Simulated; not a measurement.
Species: CNO, net charge 0, doublet state. SMILES: N#C[O]
Geometry: optimised at B3LYP-D3(BJ)/def2-TZVP.

Wanted: enthalpy of formation at 298 K, in kcal/mol. Set-up: spin-orbit terms left out; non-relativistic; dispersion terms only where a functional's name holds one; open shells spin-unrestricted. First-principles rows: single points at B3LYP-D3(BJ) geometries, with unscaled harmonic terms from B3LYP/6-31G* at its own minima, enthalpies of formation by atomisation with measured atoms. A UHF reference is markedly spin-contaminated in at least one set, which strains HF and MP2.

| species | coefficient | E at HF/STO-3G, Eh | E at wB97M-V/def2-TZVPD, Eh | H(298 K) - E, kcal/mol |
|---|---|---|---|---|
| N#C[O] | +1 | -164.91633 | -168.02948 | 8.54 |
| C atom | -1 | -37.19839 | -37.84643 | - |
| N atom | -1 | -53.71901 | -54.59266 | - |
| O atom | -1 | -73.80415 | -75.07806 | - |

The atoms take no thermal term, since their enthalpies of formation at 0 K are used: the result is the sum of coefficient times E, plus the molecule's thermal term, plus number times (enthalpy of formation minus H(298) - H(0)) over the atoms. Measured values of the atoms (G2/97 table in ASE), kcal/mol:

| atom | number | enthalpy of formation of the gas at 0 K | H(298) - H(0) of the element's standard state |
|---|---|---|---|
| C | 1 | 169.98 | 0.25 |
| N | 1 | 112.53 | 1.04 |
| O | 1 | 58.99 | 1.04 |

Measured values: Active Thermochemical Tables 1.112 (ions: stationary electron), as tabulated in the package chemicals; they hold spin-orbit and core effects, anharmonicity.  Value to compare with, the measured value: 30.4 kcal/mol. 1 Eh = 627.5095 kcal/mol.

### Question
Work the quantity out at each level, and compare with the measured value.

### Answer

- HF/STO-3G: the sum of coefficient times E is -0.19478 Eh, or -122.23 kcal/mol; the thermal terms add 8.54; the atoms' measured terms add 339.17. Result: 225.5 kcal/mol. Its error against the measured value is 195.1 kcal/mol.
- wB97M-V/def2-TZVPD: the sum of coefficient times E is -0.51233 Eh, or -321.49 kcal/mol; the thermal terms add 8.54; the atoms' measured terms add 339.17. Result: 26.2 kcal/mol. Its error against the measured value is -4.2 kcal/mol.
